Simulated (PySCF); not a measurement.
# BHSCl (SMILES S[B]Cl) at UCCSD(T)/STO-3G

What is the vertical ionisation energy of BHSCl at UCCSD(T)/STO-3G? Input form: a Python script.

Program for the calculation: PySCF 2.14.0.

4 further runs of the same task are left out: 4 set aside as unsound or not needed.

## (1) Starting point

BHSCl: 4 atoms, total charge 0, spin state doublet. SMILES: `S[B]Cl`. The coordinates come from a PBE0-D4/def2-TZVP relaxation.

Bond lengths: S1–B2 1.766 Å, B2–Cl3 1.722 Å, S1–H4 1.344 Å. Angles: S1–B2–Cl3 124.8°, B2–S1–H4 96.3°.

## (2) A single-point energy at UCCSD(T)/STO-3G

File input.py:

```python
from pyscf import gto, scf, cc

molecule = gto.M(
    atom='''
S      1.070341    -1.491183     1.004200
B     -0.566162     0.898943    -0.653467
Cl    -3.806097     1.164071    -0.807480
H      3.406987    -0.685782     0.418385
''',
    max_memory=1860,
    verbose=4,
    spin=1,
    unit='bohr',
    basis='sto-3g',
    charge=0,
)

hf = scf.UHF(molecule)
hf.conv_tol = 1e-10
hf.kernel()
if not hf.converged:
    hf = hf.newton().run(hf.mo_coeff, hf.mo_occ)

mycc = cc.CCSD(hf, frozen=11)
mycc.kernel()
e_t = mycc.ccsd_t()
etot = mycc.e_tot + e_t
print('E = %.10f Eh' % etot)
```

Launch:

```
$ OMP_NUM_THREADS=1 python input.py
```

What it wrote:

```text
PySCF version 2.14.0

[INPUT] num. atoms = 4
[INPUT] num. electrons = 39
[INPUT] charge = 0
[INPUT] spin (= nelec alpha-beta = 2S) = 1
[INPUT] symmetry False subgroup None
[INPUT] Mole.unit = bohr
[INPUT] Symbol           X                Y                Z      unit          X                Y                Z       unit  Magmom
[INPUT]  1 S      0.566400065113  -0.789100060911   0.531399755206 AA    1.070341000000  -1.491183000000   1.004200000000 Bohr   0.0
[INPUT]  2 B     -0.299600028089   0.475700149516  -0.345799844488 AA   -0.566162000000   0.898943000000  -0.653467000000 Bohr   0.0
[INPUT]  3 Cl    -2.014099794951   0.615999845093  -0.427300014274 AA   -3.806097000000   1.164071000000  -0.807480000000 Bohr   0.0
[INPUT]  4 H      1.802899878301  -0.362900206059   0.221399807391 AA    3.406987000000  -0.685782000000   0.418385000000 Bohr   0.0

nuclear repulsion = 106.345088818713
number of shells = 14
number of NR pGTOs = 72
number of NR cGTOs = 24
basis = sto-3g
ecp = {}

******** <class 'pyscf.scf.uhf.UHF'> ********
method = UHF
initial guess = minao
damping factor = 0
level_shift factor = 0
DIIS = <class 'pyscf.scf.diis.CDIIS'>
diis_start_cycle = 1
diis_space = 8
diis_damp = 0
SCF conv_tol = 1e-10
SCF conv_tol_grad = None
SCF max_cycles = 50
direct_scf = True
direct_scf_tol = 1e-13
number electrons alpha = 20  beta = 19
Set gradient conv threshold to 1e-05
init E= -872.464822471646
[... the frontier-level lines of each cycle are left out ...]

cycle= 1 E= -872.6320372528  delta_E= -0.167  |g|= 0.239  |ddm|= 1.91
cycle= 2 E= -872.691870781855  delta_E= -0.0598  |g|= 0.0829  |ddm|= 0.603
cycle= 3 E= -872.700778593593  delta_E= -0.00891  |g|= 0.0354  |ddm|= 0.189
cycle= 4 E= -872.703565253302  delta_E= -0.00279  |g|= 0.0108  |ddm|= 0.155
cycle= 5 E= -872.703862993325  delta_E= -0.000298  |g|= 0.00471  |ddm|= 0.0472
cycle= 6 E= -872.703930062767  delta_E= -6.71e-05  |g|= 0.0012  |ddm|= 0.0272
cycle= 7 E= -872.703934590113  delta_E= -4.53e-06  |g|= 0.000445  |ddm|= 0.00576
cycle= 8 E= -872.703935370728  delta_E= -7.81e-07  |g|= 0.000148  |ddm|= 0.00259
cycle= 9 E= -872.703935452561  delta_E= -8.18e-08  |g|= 3.95e-05  |ddm|= 0.000975
cycle= 10 E= -872.703935456616  delta_E= -4.05e-09  |g|= 1.53e-05  |ddm|= 0.000192
cycle= 11 E= -872.703935457318  delta_E= -7.02e-10  |g|= 5.64e-06  |ddm|= 7.52e-05
cycle= 12 E= -872.703935457431  delta_E= -1.13e-10  |g|= 1.42e-06  |ddm|= 3.4e-05
cycle= 13 E= -872.703935457437  delta_E= -6.14e-12  |g|= 3.37e-07  |ddm|= 8.07e-06
Extra cycle  E= -872.703935457438  delta_E= -4.55e-13  |g|= 1.73e-07  |ddm|= 9.14e-07
converged SCF energy = -872.703935457438  <S^2> = 0.7573793  2S+1 = 2.0073657

******** <class 'pyscf.cc.uccsd.UCCSD'> ********
CC2 = 0
CCSD nocc = (np.int64(9), np.int64(8)), nmo = (13, 13)
frozen orbitals 11
max_cycle = 50
direct = 0
conv_tol = 1e-07
conv_tol_normt = 1e-06
diis_space = 6
diis_start_cycle = 0
diis_start_energy_diff = 1e+09
Init t2, MP2 energy = -0.0611479742702023
Init E_corr(UCCSD) = -0.0611479742702416
cycle = 1  E_corr(UCCSD) = -0.0711397983889994  dE = -0.00999182412  norm(t1,t2) = 0.0757265
cycle = 2  E_corr(UCCSD) = -0.0766290085932976  dE = -0.0054892102  norm(t1,t2) = 0.0287848
cycle = 3  E_corr(UCCSD) = -0.0796926841062308  dE = -0.00306367551  norm(t1,t2) = 0.0170588
cycle = 4  E_corr(UCCSD) = -0.0803583664950654  dE = -0.000665682389  norm(t1,t2) = 0.00582742
cycle = 5  E_corr(UCCSD) = -0.0802872858505845  dE = 7.10806445e-05  norm(t1,t2) = 0.00329304
cycle = 6  E_corr(UCCSD) = -0.080344221355074  dE = -5.69355045e-05  norm(t1,t2) = 0.00123271
cycle = 7  E_corr(UCCSD) = -0.0803537668643467  dE = -9.54550927e-06  norm(t1,t2) = 0.000474751
cycle = 8  E_corr(UCCSD) = -0.0803604891050603  dE = -6.72224071e-06  norm(t1,t2) = 0.000221761
cycle = 9  E_corr(UCCSD) = -0.0803606352261933  dE = -1.46121133e-07  norm(t1,t2) = 9.49326e-05
cycle = 10  E_corr(UCCSD) = -0.0803598293963893  dE = 8.05829804e-07  norm(t1,t2) = 2.94633e-05
cycle = 11  E_corr(UCCSD) = -0.0803597342192723  dE = 9.5177117e-08  norm(t1,t2) = 9.71315e-06
cycle = 12  E_corr(UCCSD) = -0.0803594897049544  dE = 2.44514318e-07  norm(t1,t2) = 4.48579e-06
cycle = 13  E_corr(UCCSD) = -0.0803594276612989  dE = 6.20436556e-08  norm(t1,t2) = 1.94725e-06
cycle = 14  E_corr(UCCSD) = -0.0803594249240998  dE = 2.73719908e-09  norm(t1,t2) = 9.51367e-07
UCCSD converged
E(UCCSD) = -872.7842948823618  E_corr = -0.08035942492409981
UCCSD(T) correction = -0.00292720296729129
E = -872.7872220853 Eh
```

Wall time 0.84 s (1 thread of Arm Neoverse V1, shared host); peak memory 0.1 GiB.

## (3) The singlet cation at the same level

File geometry.xyz:

```xyz
4

S      0.566400    -0.789100     0.531400
B     -0.299600     0.475700    -0.345800
Cl    -2.014100     0.616000    -0.427300
H      1.802900    -0.362900     0.221400
```

File job.py:

```python
from pyscf import gto, cc

mol = gto.M(
    atom='geometry.xyz',
    verbose=4,
    charge=1,
    basis='sto-3g',
    max_memory=1860,
)

myscf = mol.RHF()
myscf.conv_tol = 1e-10
myscf.kernel()
if not myscf.converged:
    myscf = myscf.newton().run(myscf.mo_coeff, myscf.mo_occ)

mycc = cc.CCSD(myscf, frozen=11)
mycc.kernel()
e_t = mycc.ccsd_t()
e_final = mycc.e_tot + e_t
print(f'total energy: {e_final:.8f} hartree')
```

Launch:

```
$ OMP_NUM_THREADS=1 python job.py
```

What it wrote:

```text
PySCF version 2.14.0

[INPUT] num. atoms = 4
[INPUT] num. electrons = 38
[INPUT] charge = 1
[INPUT] spin (= nelec alpha-beta = 2S) = 0
[INPUT] symmetry False subgroup None
[INPUT] Mole.unit = angstrom
[INPUT] Symbol           X                Y                Z      unit          X                Y                Z       unit  Magmom
[INPUT]  1 S      0.566400000000  -0.789100000000   0.531400000000 AA    1.070340876954  -1.491182884894   1.004200462594 Bohr   0.0
[INPUT]  2 B     -0.299600000000   0.475700000000  -0.345800000000 AA   -0.566161946920   0.898942717456  -0.653467293875 Bohr   0.0
[INPUT]  3 Cl    -2.014100000000   0.616000000000  -0.427300000000 AA   -3.806097387486   1.164071292732  -0.807479973027 Bohr   0.0
[INPUT]  4 H      1.802900000000  -0.362900000000   0.221400000000 AA    3.406987229978  -0.685781610605   0.418385363979 Bohr   0.0

nuclear repulsion = 106.345080246711
number of shells = 14
number of NR pGTOs = 72
number of NR cGTOs = 24
basis = sto-3g
ecp = {}

******** <class 'pyscf.scf.hf.RHF'> ********
method = RHF
initial guess = minao
damping factor = 0
level_shift factor = 0
DIIS = <class 'pyscf.scf.diis.CDIIS'>
diis_start_cycle = 1
diis_space = 8
diis_damp = 0
SCF conv_tol = 1e-10
SCF conv_tol_grad = None
SCF max_cycles = 50
direct_scf = True
direct_scf_tol = 1e-13
Set gradient conv threshold to 1e-05
Initial guess from minao.
init E= -872.464821886528
  HOMO = -0.300142575652374  LUMO = -0.0241952868661374  gap/eV = 7.50891
cycle= 1 E= -872.332402886769  delta_E= 0.132  |g|= 0.515  |ddm|= 2.56
  HOMO = -0.584427501922543  LUMO = -0.305133027582436  gap/eV = 7.59999
cycle= 2 E= -872.409863621977  delta_E= -0.0775  |g|= 0.357  |ddm|= 1.44
  HOMO = -0.606946583404664  LUMO = -0.197029920983673  gap/eV = 11.15440
cycle= 3 E= -872.459389628648  delta_E= -0.0495  |g|= 0.0346  |ddm|= 0.571
  HOMO = -0.598612818961871  LUMO = -0.189627055076893  gap/eV = 11.12907
cycle= 4 E= -872.460214963899  delta_E= -0.000825  |g|= 0.0067  |ddm|= 0.0892
  HOMO = -0.600656550822086  LUMO = -0.191433541677674  gap/eV = 11.13553
cycle= 5 E= -872.460263410407  delta_E= -4.84e-05  |g|= 0.00236  |ddm|= 0.0224
  HOMO = -0.600087940332051  LUMO = -0.191661989409971  gap/eV = 11.11384
cycle= 6 E= -872.460272640689  delta_E= -9.23e-06  |g|= 0.000788  |ddm|= 0.0113
  HOMO = -0.600148976371691  LUMO = -0.191486219266973  gap/eV = 11.12028
cycle= 7 E= -872.460273767469  delta_E= -1.13e-06  |g|= 0.000277  |ddm|= 0.00403
  HOMO = -0.600102715648887  LUMO = -0.191498488926834  gap/eV = 11.11869
cycle= 8 E= -872.460273901521  delta_E= -1.34e-07  |g|= 5.65e-05  |ddm|= 0.00168
  HOMO = -0.600099305424524  LUMO = -0.191477825144878  gap/eV = 11.11916
cycle= 9 E= -872.460273905508  delta_E= -3.99e-09  |g|= 1.08e-05  |ddm|= 0.000258
  HOMO = -0.60009867382517  LUMO = -0.191477133891453  gap/eV = 11.11916
cycle= 10 E= -872.460273905663  delta_E= -1.56e-10  |g|= 2.19e-06  |ddm|= 5.14e-05
  HOMO = -0.600098670442395  LUMO = -0.191477553622755  gap/eV = 11.11915
cycle= 11 E= -872.46027390567  delta_E= -6.82e-12  |g|= 6.58e-07  |ddm|= 1.02e-05
  HOMO = -0.600098641881319  LUMO = -0.191477388780774  gap/eV = 11.11915
Extra cycle  E= -872.46027390567  delta_E= 4.55e-13  |g|= 3.25e-07  |ddm|= 1.8e-06
converged SCF energy = -872.46027390567

******** <class 'pyscf.cc.ccsd.CCSD'> ********
CC2 = 0
CCSD nocc = 8, nmo = 13
frozen orbitals 11
max_cycle = 50
direct = 0
conv_tol = 1e-07
conv_tol_normt = 1e-05
diis_space = 6
diis_start_cycle = 0
diis_start_energy_diff = 1e+09
Init t2, MP2 energy = -872.561635538186  E_corr(MP2) -0.10136163251601
Init E_corr(CCSD) = -0.101361632516099
cycle = 1  E_corr(CCSD) = -0.106090838491059  dE = -0.00472920597  norm(t1,t2) = 0.0928694
cycle = 2  E_corr(CCSD) = -0.11723927724701  dE = -0.0111484388  norm(t1,t2) = 0.0335686
cycle = 3  E_corr(CCSD) = -0.117507405885606  dE = -0.000268128639  norm(t1,t2) = 0.0205205
cycle = 4  E_corr(CCSD) = -0.120881942499127  dE = -0.00337453661  norm(t1,t2) = 0.0107881
cycle = 5  E_corr(CCSD) = -0.120764866891314  dE = 0.000117075608  norm(t1,t2) = 0.00269339
cycle = 6  E_corr(CCSD) = -0.120741630748883  dE = 2.32361424e-05  norm(t1,t2) = 0.00129695
cycle = 7  E_corr(CCSD) = -0.120781360818082  dE = -3.97300692e-05  norm(t1,t2) = 0.000535202
cycle = 8  E_corr(CCSD) = -0.120780133755199  dE = 1.22706288e-06  norm(t1,t2) = 0.000199451
cycle = 9  E_corr(CCSD) = -0.120786032499126  dE = -5.89874393e-06  norm(t1,t2) = 7.53194e-05
cycle = 10  E_corr(CCSD) = -0.120783854155654  dE = 2.17834347e-06  norm(t1,t2) = 2.89596e-05
cycle = 11  E_corr(CCSD) = -0.120784658056315  dE = -8.03900661e-07  norm(t1,t2) = 9.14763e-06
cycle = 12  E_corr(CCSD) = -0.120784204166857  dE = 4.53889458e-07  norm(t1,t2) = 3.38945e-06
cycle = 13  E_corr(CCSD) = -0.120784235871532  dE = -3.17046752e-08  norm(t1,t2) = 1.23171e-06
CCSD converged
E(CCSD) = -872.5810581415413  E_corr = -0.1207842358715319
CCSD(T) correction = -0.00771415031312189
total energy: -872.58877229 hartree
```

Run time: 0.88 s. Hardware: 1 thread of Arm Neoverse V1, shared host; peak memory 0.12 GiB.

## (4) Results

At UCCSD(T)/STO-3G, 11 core orbitals frozen:

| quantity | value |
| --- | --- |
| doublet BHSCl: total energy | -872.78722 Eh |
| doublet BHSCl: dipole moment (Hartree–Fock density) | 2.48 D |
| doublet BHSCl: HOMO energy (Hartree–Fock orbitals) (highest over α and β) | -7.43 eV |
| doublet BHSCl: LUMO energy (Hartree–Fock orbitals) (lowest over α and β) | 6.18 eV |
| doublet BHSCl: correlation energy (11 core orbitals frozen) | -83.3 mEh |
| doublet BHSCl: (T) correction | -2.93 mEh |
| doublet BHSCl: ⟨S²⟩ of the reference determinant | 0.757 |
| doublet BHSCl: T1 diagnostic | 0.018 |
| singlet cation: total energy | -872.58877 Eh |
| singlet cation: HOMO energy (Hartree–Fock orbitals) | -16.33 eV |
| singlet cation: LUMO energy (Hartree–Fock orbitals) | -5.21 eV |
| singlet cation: HOMO–LUMO gap (Hartree–Fock orbitals) | 11.12 eV |
| singlet cation: correlation energy (11 core orbitals frozen) | -128.5 mEh |
| singlet cation: (T) correction | -7.71 mEh |
| singlet cation: T1 diagnostic | 0.031 |
| vertical ionisation energy (to the singlet cation) | 5.400 eV |

The vertical ionisation energy comes to 5.40 eV (521 kJ/mol). Only the singlet of the ionised species was computed; a triplet could lie lower. In a minimal basis such a difference can be off by several eV, whatever the method. Mulliken charges (doublet BHSCl) of the mean-field density run from -0.24 on Cl3 to +0.15 on B2; they depend strongly on the basis. The triples (doublet BHSCl) make up 3.5 % of the correlation energy. The T1 diagnostic (singlet cation) of 0.031 is above the customary mark for such species, so a single reference may not serve.
